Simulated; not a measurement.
Input:
A basis named .json is the Basis Set Exchange file of that set.

Input:
```yaml
crystal:
  periodic: [false, false, false]
  atoms:
    - {symbol: S, position_ang: [0.00000000, 0.00000000, 0.00000000]}
basis:
  gaussian:
    orbitals: cc-pV_Q+d_Z.json
magnetization: {spin_polarized: true, initial_magnetization: 2}
correlation: {method: ccsd_t, electrons: outside_noble_gas}
scf: {lower_state_search: full}
```

Task: Predict the final energy.

Result: -397.66785 Eh (CCSD(T)/cc-pV(Q+d)Z). The basis has 64 functions.
